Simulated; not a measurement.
Molecule: AlOF₂H (charge 0, singlet). SMILES: [F][Al]([OH])[F]
Geometry from a B3LYP-D3(BJ)/def2-TZVP optimisation:
```xyz
5

Al    -0.0065     0.0132    -0.0079
F     -1.3902    -0.8427    -0.2376
F      0.0720     1.5441    -0.5861
O      1.3237    -0.6222     0.7943
H      1.3595    -1.5063     1.1617
```

Wanted: enthalpy of formation at 298 K, in kcal/mol. Conventions: open shells spin-unrestricted; frozen cores in correlated levels; 6-311+G** with 5d, 6d on Na to Ar; no dispersion term unless named; non-relativistic; spin-orbit terms left out. Basis-set limits of correlation are two-point, X^-3; Hartree-Fock from the larger set. The bracket is a focal-point correction in the basis named. First-principles rows: single points at B3LYP-D3(BJ) geometries, with unscaled harmonic terms from B3LYP/6-31G* at its own minima, enthalpies of formation by atomisation with measured atoms.

| species | coefficient | E at B3LYP/6-311+G**, Eh | E at wB97M-V/def2-TZVPD, Eh | H(298 K) - E, kcal/mol |
|---|---|---|---|---|
| [OH][Al]([F])[F] | +1 | -518.26514 | -518.21398 | 15.54 |
| Al atom | -1 | -242.38699 | -242.34758 | - |
| F atom | -2 | -99.76058 | -99.74647 | - |
| H atom | -1 | -0.50216 | -0.49411 | - |
| O atom | -1 | -75.08988 | -75.07806 | - |

The atoms take no thermal term, since their enthalpies of formation at 0 K are used: the result is the sum of coefficient times E, plus the molecule's thermal term, plus number times (enthalpy of formation minus H(298) - H(0)) over the atoms. Measured values of the atoms (G2/97 table in ASE), kcal/mol:

| atom | number | enthalpy of formation of the gas at 0 K | H(298) - H(0) of the element's standard state |
|---|---|---|---|
| Al | 1 | 78.23 | 1.08 |
| F | 2 | 18.47 | 1.05 |
| H | 1 | 51.63 | 1.01 |
| O | 1 | 58.99 | 1.04 |

Coupled cluster is a level with limits of its own, used here on species with T1 under 0.025 (0.045 for open shells) and stable references: RI-MP2/CBS(aug-cc-pV(T+d)Z,aug-cc-pV(Q+d)Z)+[CCSD(T)-MP2]/aug-cc-pV(T+d)Z. Value to compare with, RI-MP2/CBS(aug-cc-pV(T+d)Z,aug-cc-pV(Q+d)Z)+[CCSD(T)-MP2]/aug-cc-pV(T+d)Z: -276.1 kcal/mol. 1 Eh = 627.5095 kcal/mol.

### Question
Compute it at each level from the table, and compare with RI-MP2/CBS(aug-cc-pV(T+d)Z,aug-cc-pV(Q+d)Z)+[CCSD(T)-MP2]/aug-cc-pV(T+d)Z.

### Answer

- B3LYP/6-311+G**: the sum of coefficient times E is -0.76495 Eh, or -480.01 kcal/mol; the thermal terms add 15.54; the atoms' measured terms add 220.56. Result: -243.9 kcal/mol. Its difference against RI-MP2/CBS(aug-cc-pV(T+d)Z,aug-cc-pV(Q+d)Z)+[CCSD(T)-MP2]/aug-cc-pV(T+d)Z is 32.2 kcal/mol.
- wB97M-V/def2-TZVPD: the sum of coefficient times E is -0.80129 Eh, or -502.82 kcal/mol; the thermal terms add 15.54; the atoms' measured terms add 220.56. Result: -266.7 kcal/mol. Its difference against RI-MP2/CBS(aug-cc-pV(T+d)Z,aug-cc-pV(Q+d)Z)+[CCSD(T)-MP2]/aug-cc-pV(T+d)Z is 9.4 kcal/mol.
